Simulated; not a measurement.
Debugging the interaction energy of a dimer with the counterpoise correction of H₃OP, SMILES OP (the Python package of the program (0.2.0)).

`h3op_dimer.py`
```python
"""Interaction energy of two H3OP molecules, with the counterpoise correction."""

import dft as az

FIRST = [
    ("O", (0.5371, -0.4158, 0.8197)),
    ("P", (0.0848, 0.2992, -0.6103)),
    ("H", (0.8546, -1.2581, 0.664)),
    ("H", (-1.1577, -0.1897, -0.7255)),
    ("H", (-0.3189, 1.5642, -0.1478)),
]
SECOND = [
    ("O", (-1.8955, 4.6817, -1.7363)),
    ("P", (-0.595, 4.0434, -0.9229)),
    ("H", (-1.6247, 5.0388, -2.5323)),
    ("H", (-0.1414, 5.1492, -0.3167)),
    ("H", (-1.2347, 3.5267, 0.2177)),
]

def energy(atoms, ghosts=()):
    molecule = az.Crystal.molecule()
    for symbol, xyz in atoms:
        molecule = molecule.atom(symbol, xyz)
    calc = (
        molecule.calculation()
        .basis(gaussian="def2-SVPD")
        .correlation("mp2")
        .correlation("cisd")
    )
    deck = calc.input()
    if ghosts:
        deck = deck.set(az.key.basis.gaussian.ghost_atoms, [{"symbol": s, "position_ang": list(xyz)} for s, xyz in ghosts])
    return az.Session.from_dict(deck).plan().execute().report["free_energy_ev"]

# ghost atoms carry the functions of the partner
both = energy(FIRST + SECOND)
alone = energy(FIRST) + energy(SECOND)
ghosted = energy(FIRST, SECOND) + energy(SECOND, FIRST)
print(f"dimer {both:.6f} eV")
print(f"interaction, uncorrected   {(both - alone):8.3f} eV")
print(f"interaction, counterpoise  {(both - ghosted):8.3f} eV")
print(f"basis-set superposition    {(alone - ghosted):8.3f} eV")
```

`python h3op_dimer.py` gives:
```text
Traceback (most recent call last):
  File "h3op_dimer.py", line 36, in <module>
    both = energy(FIRST + SECOND)
  File "h3op_dimer.py", line 28, in energy
    .correlation("cisd")
     ~~~~~~~~~~~^^^^^^^^
  ...
dft.errors.InputError: .correlation('cisd'): not one of mp2, rpa, ccsd, ccsd_t, bccd, bccd_t, ccsdt, ccsdt_q, ccsdt_q_b, ccsdtq, fci, sc_nevpt2, fic_nevpt4_sd, fic_mrcisd_q, fic_mrcisd_q_relaxed  [correlation.method]
```
(Library frames cut from the traceback.)

Find the fault and give the corrected script.

The fault: the correlation method isn't served. Mended:

Script `h3op_dimer.py`:
```python
"""Interaction energy of two H3OP molecules, with the counterpoise correction."""

import dft as az

FIRST = [
    ("O", (0.5371, -0.4158, 0.8197)),
    ("P", (0.0848, 0.2992, -0.6103)),
    ("H", (0.8546, -1.2581, 0.664)),
    ("H", (-1.1577, -0.1897, -0.7255)),
    ("H", (-0.3189, 1.5642, -0.1478)),
]
SECOND = [
    ("O", (-1.8955, 4.6817, -1.7363)),
    ("P", (-0.595, 4.0434, -0.9229)),
    ("H", (-1.6247, 5.0388, -2.5323)),
    ("H", (-0.1414, 5.1492, -0.3167)),
    ("H", (-1.2347, 3.5267, 0.2177)),
]

def energy(atoms, ghosts=()):
    molecule = az.Crystal.molecule()
    for symbol, xyz in atoms:
        molecule = molecule.atom(symbol, xyz)
    calc = (
        molecule.calculation()
        .basis(gaussian="def2-SVPD")
        .correlation("mp2")
    )
    deck = calc.input()
    if ghosts:
        deck = deck.set(az.key.basis.gaussian.ghost_atoms, [{"symbol": s, "position_ang": list(xyz)} for s, xyz in ghosts])
    return az.Session.from_dict(deck).plan().execute().report["free_energy_ev"]

# ghost atoms carry the functions of the partner
both = energy(FIRST + SECOND)
alone = energy(FIRST) + energy(SECOND)
ghosted = energy(FIRST, SECOND) + energy(SECOND, FIRST)
print(f"dimer {both:.6f} eV")
print(f"interaction, uncorrected   {(both - alone):8.3f} eV")
print(f"interaction, counterpoise  {(both - ghosted):8.3f} eV")
print(f"basis-set superposition    {(alone - ghosted):8.3f} eV")
```

With that change:

Running `python h3op_dimer.py` prints:
```text
dimer -22721.838546 eV
interaction, uncorrected      0.021 eV
interaction, counterpoise     0.089 eV
basis-set superposition       0.068 eV
```

Caveats:
- Total energies depend on the basis set; only differences at equal settings carry meaning.
- The dimer is a generated trial pose of unrelaxed monomers, not a minimum, so the figure is no binding energy, and the basis set is small.
- Wall time of the script: 9 s on 1 thread of Arm Neoverse V2 (shared host), peak memory 0.33 GiB.
